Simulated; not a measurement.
Reaction (hydrogenolysis of a C–C bond): `CCC(=N)F` + H₂ → `CC(=N)F` + CH₄

Program: an electronic-structure code. Geometries: PBE0-D4/def2-TZVP. ΔE: electronic, gas phase. CBS: MP2 limit from def2 TZ/QZ plus the TZ coupled-cluster correction, frozen cores. This one scheme is used for every species. DFT in def2-TZVPP. HSE06 is defined as in plane-wave codes. Each species was taken in one conformer, which may not be the lowest.

```json
{"level": "HSE06-D4", "ΔE (kJ/mol)": "-64.5"}
{"level": "r2SCAN", "ΔE (kJ/mol)": "-65.2"}
{"level": "r2SCANh", "ΔE (kJ/mol)": "-66.2"}
{"level": "HF/CBS(def2)", "ΔE (kJ/mol)": "-81.3"}
```

Question: What does CCSD(T)/CBS give? (Best estimate.)

Answer: Computed: -61.7 kJ/mol. The listed levels differ from it by -2.8, -3.5, -4.5, -19.6 kJ/mol.

Largest T1 diagnostic among the species: 0.012.

At CCSD(T), def2-SVP lies +5.8 kJ/mol from the extrapolated value and def2-TZVPP −0.1 kJ/mol. The D4 term adds +7.4 kJ/mol with B3LYP and +4.1 kJ/mol with PBE0; it sums over pairs of atoms, weighted by their polarisabilities, and B3LYP, whose exchange is more repulsive, gets the larger term. Leaving LDA and LC-ωPBE aside and taking each functional with its dispersion term where it has one, the values, not all of them listed here, spread over 14.1 kJ/mol, from B97M-V to revPBE-D4. LDA lies +7.0 kJ/mol from PBE without D4.

CCSD(T)/CBS has its own doubt, a few kJ/mol and more with outer-core shells, so smaller differences from it don't rank the levels.

B3LYP here is the variant with VWN-RPA as its local correlation; programs differ in this.

Wall-clock times of runs on species here (2 to 11 atoms): revPBE-D4/def2-TZVPP single point (4 runs), 0.1 to 1.8 s each; CCSD(T)/def2-SVP single point (4 runs), 0.1 to 4.6 s each; B97M-V/def2-TZVPP single point (4 runs), 0.15 to 9 s each; PBE0-D4/def2-TZVP vibrational analysis (4 runs), 0.15 s to 2 min each. They ran on 2 to 4 threads of Arm Neoverse V1 (where recorded). Some hosts were shared, and the program was a development build.
